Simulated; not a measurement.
For HgI2 (P4₂/nmc, No. 137), PBE-D3(BJ) (plane waves, PAW) gives:

| Property | Result |
|---|---|
| equilibrium lattice constant a | 4.412 Å |
| c axis length | 12.364 Å |

Problem. What does r²SCAN+rVV10 (PAW) give for the same quantities?

Solution. 
- lattice constant a: 4.399 Å (decreases by 0.3 %)
- lattice parameter c: 12.469 Å (grows by 0.8 %)

Changes are worked out from the printed values.

Unless a cell is named, each level is at its own relaxed cell (PBE-D3(BJ) 40.11, r²SCAN+rVV10 40.21 Å³/atom).

Levels without +SOC leave out spin–orbit coupling, which shifts energies and cells of such heavy elements.

Caveats: the relaxation could not lower the start's symmetry, so the cell can be a saddle point above a distorted one (PBE-D3(BJ), r²SCAN+rVV10). The program's density-functional and Hartree–Fock values are scalar-relativistic unless marked +SOC, with PAW data made under PBE.
